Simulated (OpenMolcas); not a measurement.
**[AlH3]− (SMILES [AlH3-]): a chain of runs**

We compute a series of 9 runs (ROHF/3-21G, CASSCF(7,7)/3-21G, CASPT2(7,7)/3-21G, CASPT2[IPEA 0](7,7)/3-21G, SC-NEVPT2(7,7)/3-21G, PC-NEVPT2(7,7)/3-21G, MC-PDFT[tPBE](7,7)/3-21G, MRCI(7,7)/3-21G, and more) of [AlH3]−. 

The calculation is run with OpenMolcas 26.06.

1 further run of the same task is left out (set aside as unsound or not needed).

## 1. The system as given

The species is [AlH3]− (4 atoms), meant as a doublet with charge -1. As SMILES, `[AlH3-]`. The Al1–H3 distance was set to 2.528 Å, away from the relaxed value. At this shape a bond of the SMILES string is far longer than usual.

Bond lengths: Al1–H2 1.684 Å, Al1–H4 1.685 Å. Angles: H2–Al1–H4 101.1°.

## 2. The energy at ROHF/3-21G (run 1)

File step1.inp:

```
&GATEWAY
BASLIB=$CurrDir
COORD
4
angstrom
Al       0.433478       1.024968      -0.486144
H        1.066458       1.323688       1.045556
H       -1.350110      -0.683860       0.050500
H        1.633788       0.044058      -1.146574
BASIS=3-21G
GROUP=NoSym
&SEWARD
&SCF
UHF
CHARGE=-1
SPIN=2
PRORBITALS=1 1
&RASSCF
FILEORB=$Project.UnaOrb
SPIN=2
NACTEL=1 0 0
INACTIVE=8
RAS2=1
OUTORBITALS=Canonical
ORBLISTING=Nothing
```

The basis set 3-21G is read from a file made from the Basis Set Exchange's data (not shown).

The run is started by

```
export MOLCAS_MEM=1860
pymolcas step1.inp > step1.log
```

Standard output:

```text
--- Start Module: gateway ---
[...]
--- Stop Module: gateway /rc=_RC_ALL_IS_WELL_ ---
[...]
      Basis functions           19
[...]
--- Start Module: scf ---
[...]
       Convergence after  20 Iterations
[...]
::    Total SCF energy                               -242.2146360519
[...]
      Total spin, S                                     0.5101776170
[...]
--- Stop Module: scf /rc=_RC_ALL_IS_WELL_ ---
--- Start Module: rasscf ---
[...]
      Number of active orbitals                  1
[...]
      Spin quantum number                      0.5
[...]
      Active orbitals                            1
[...]
      Number of CSFs                             1
[...]
      Number of root(s) required                 1
[...]
      Convergence after 12 iterations
[...]
      printout of CI-coefficients larger than  0.05 for root  1
      energy=    -242.214221
      conf/sym  1     Coeff  Weight
             1  u   1.00000 1.00000
      Natural orbitals and occupation numbers for root  1
      sym 1:   1.000000
      ************************************************************************************************************************
      *                                                    Final results                                                     *
[...]
::    RASSCF root number  1 Total energy:   -242.21422134
[...]
      Total electronic charge=   17.000000
      Total            charge=   -1.000000
[...]
      Dipole Moment (debye):
      Origin of the operator (angstrom)=    0.4351    0.9447   -0.4389
                   X=  1.7253E+00               Y=  3.6602E+00               Z= -1.6883E+00           Total=  4.3845E+00
      Center of Charge (angstrom)
[...]
--- Stop Module: rasscf /rc=_RC_ALL_IS_WELL_ ---
[...]
```

Run time: 2.6 s. Hardware: 1 thread of Arm Neoverse V1, shared host; peak memory 0.37 GiB.

## 3. The energy at CASSCF(7,7)/3-21G (run 2)

File step2.inp:

```
* AlH3 CASSCF

&GATEWAY
  BASLIB=$CurrDir
  COORD
  4
  angstrom
  Al       0.433478       1.024968      -0.486144
  H        1.066458       1.323688       1.045556
  H       -1.350110      -0.683860       0.050500
  H        1.633788       0.044058      -1.146574
  BASIS=3-21G
  GROUP=NoSym

&SEWARD

&RASSCF
  FILEORB=$CurrDir/step1.RasOrb
  SPIN=2
  NACTEL=7 0 0
  INACTIVE=5
  RAS2=7
  ORBLISTING=Nothing
```

The basis set 3-21G is read from a file made from the Basis Set Exchange's data (not shown).

The run is started by

```
export MOLCAS_MEM=1860
pymolcas step2.inp > step2.log
```

Standard output:

```text
--- Start Module: gateway ---
[...]
--- Stop Module: gateway /rc=_RC_ALL_IS_WELL_ ---
--- Start Module: seward ---
[...]
      Basis functions           19
--- Stop Module: seward /rc=_RC_ALL_IS_WELL_ ---
--- Start Module: rasscf ---
[...]
      Number of active orbitals                  7
[...]
      Spin quantum number                      0.5
[...]
      Active orbitals                            7
[...]
      Number of CSFs                           784
[...]
      Number of root(s) required                 1
[...]
      Convergence after 12 iterations
[...]
      printout of CI-coefficients larger than  0.05 for root  1
      energy=    -242.270274
      conf/sym  1111111     Coeff  Weight
             1  222u000  -0.96060 0.92276
            17  2202u00  -0.08741 0.00764
            53  22u0200   0.05567 0.00310
            80  220u200  -0.18656 0.03480
           110  202u020  -0.06375 0.00406
           115  202u002  -0.06184 0.00382
[...]
      Natural orbitals and occupation numbers for root  1
      sym 1:   1.978547   1.965523   1.904994   1.006715   0.090055   0.025953   0.028213
      ************************************************************************************************************************
      *                                                    Final results                                                     *
[...]
::    RASSCF root number  1 Total energy:   -242.27027376
[...]
      Total electronic charge=   17.000000
      Total            charge=   -1.000000
[...]
      Dipole Moment (debye):
      Origin of the operator (angstrom)=    0.4351    0.9447   -0.4389
                   X=  1.1295E+00               Y=  2.5310E+00               Z= -1.1835E+00           Total=  3.0137E+00
      Center of Charge (angstrom)
[...]
--- Stop Module: rasscf /rc=_RC_ALL_IS_WELL_ ---
[...]
```

It took 2.1 s on 1 thread of Arm Neoverse V1, shared host; peak memory 0.37 GiB.

Runs 3 to 8 aren't shown in full; the table further down has their settings and results.

## 4. The energy at MRACPF(7,7)/3-21G (run 9)

File step9.inp:

```
* AlH3 MR-ACPF

&GATEWAY
 BASLIB = $CurrDir
 COORD
 4
 angstrom
 Al       0.433478       1.024968      -0.486144
 H        1.066458       1.323688       1.045556
 H       -1.350110      -0.683860       0.050500
 H        1.633788       0.044058      -1.146574
 BASIS = 3-21G
 GROUP = NoSym

&SEWARD

&RASSCF
 FILEORB = $CurrDir/step2.RasOrb
 SPIN = 2
 NACTEL = 7 0 0
 INACTIVE = 5
 RAS2 = 7
 ORBLISTING = Nothing

&MOTRA
 LUMORB
 FROZEN = 5

&GUGA
 ELECTRONS = 7
 SPIN = 2
 INACTIVE = 0
 ACTIVE = 7
 CIALL = 1

&MRCI
 ACPF
```

The basis set 3-21G is read from a file made from the Basis Set Exchange's data (not shown).

The run is started by

```
export MOLCAS_MEM=1860
pymolcas step9.inp > step9.log
```

Standard output:

```text
--- Start Module: gateway ---
[...]
--- Stop Module: gateway /rc=_RC_ALL_IS_WELL_ ---
[...]
      Basis functions           19
[...]
      Number of active orbitals                  7
[...]
      Spin quantum number                      0.5
[...]
      Active orbitals                            7
[...]
      Number of CSFs                           784
[...]
      Number of root(s) required                 1
[...]
      Convergence after  5 iterations
[...]
      printout of CI-coefficients larger than  0.05 for root  1
      energy=    -242.270274
      conf/sym  1111111     Coeff  Weight
             1  222u000   0.96061 0.92277
            17  2202u00   0.08741 0.00764
            53  22u0200  -0.05567 0.00310
            80  220u200   0.18653 0.03479
           110  202u020   0.06375 0.00406
           115  202u002   0.06183 0.00382
[...]
      Natural orbitals and occupation numbers for root  1
      sym 1:   1.978547   1.965525   1.905021   1.006715   0.090029   0.025952   0.028212
      ************************************************************************************************************************
      *                                                    Final results                                                     *
[...]
::    RASSCF root number  1 Total energy:   -242.27027376
[...]
      Dipole Moment (debye):
      Origin of the operator (angstrom)=    0.4351    0.9447   -0.4389
                   X=  1.1302E+00               Y=  2.5313E+00               Z= -1.1834E+00           Total=  3.0142E+00
      Center of Charge (angstrom)
[...]
      *** WARNING: Default frozen orbitals is overwritten by user input.
      *** Default values:   2
[...]
--- Start Module: guga ---
[...]
--- Stop Module: guga /rc=_RC_ALL_IS_WELL_ ---
--- Start Module: mrci ---
[...]
       USE THE DEFAULT ACPF G-VALUE GFAC=  0.28571428571428570
[...]
      Total electronic charge=   17.000000
      Total            charge=   -1.000000
[...]
  ACPF State   1     Total energy:   -242.28823533
[...]
--- Stop Module: mrci /rc=_RC_ALL_IS_WELL_ ---
[...]
```

Run time: 6.3 s. Hardware: 1 thread of Arm Neoverse V1, shared host; peak memory 0.37 GiB.

## 5. All runs side by side

```
run                      level   active rule  inactive  energy (Eh)  wall time
  1                 ROHF/3-21G             –         –  -242.214221      2.6 s
  2          CASSCF(7,7)/3-21G  full valence         5  -242.270274      2.1 s
  3          CASPT2(7,7)/3-21G  full valence         5  -242.283178      2.1 s
  4  CASPT2[IPEA 0](7,7)/3-21G  full valence         5  -242.283901      2.1 s
  5       SC-NEVPT2(7,7)/3-21G  full valence         5  -242.282061      2.3 s
  6       PC-NEVPT2(7,7)/3-21G  full valence         5  -242.282315      2.3 s
  7   MC-PDFT[tPBE](7,7)/3-21G  full valence         5  -242.634796      2.3 s
  8            MRCI(7,7)/3-21G  full valence         5  -242.288033      6.3 s
  9          MRACPF(7,7)/3-21G  full valence         5  -242.288235      6.3 s
```

## 6. What came out

| quantity | value |
| --- | --- |
| run 9, MRACPF(7,7)/3-21G: total energy | -242.28824 Eh |

**Reading.** Below the ROHF energy at the same shape and in the same basis (3-21G): CASSCF(7,7) -56.1 mEh; CASPT2(7,7) -69.0 mEh; CASPT2[IPEA 0](7,7) -69.7 mEh; SC-NEVPT2(7,7) -67.8 mEh; PC-NEVPT2(7,7) -68.1 mEh; MRCI(7,7) -73.8 mEh. Active-space methods hold only the correlation inside their space unless a perturbation or CI step follows. All runs together took 28 s, the longest 6.3 s.
